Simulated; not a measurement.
hcp Ru: surface energy of the (11-20) face by level of theory

No measured value is used here.

```
level (code)     value (J/m²)
---------------  ------------
LDA             4.07
PBE             3.39
PBEsol          3.87
r²SCAN          3.65
HSE06           3.94
```

Computed faces are unreconstructed. HSE06: exact exchange on metals is sensitive to the k mesh and can open a false gap. Values are at the level's own relaxed cell; HSE06 at the r²SCAN cell. The program's density-functional and Hartree–Fock values are scalar-relativistic unless marked +SOC, with PAW data made under PBE.

The program is a first-principles code.
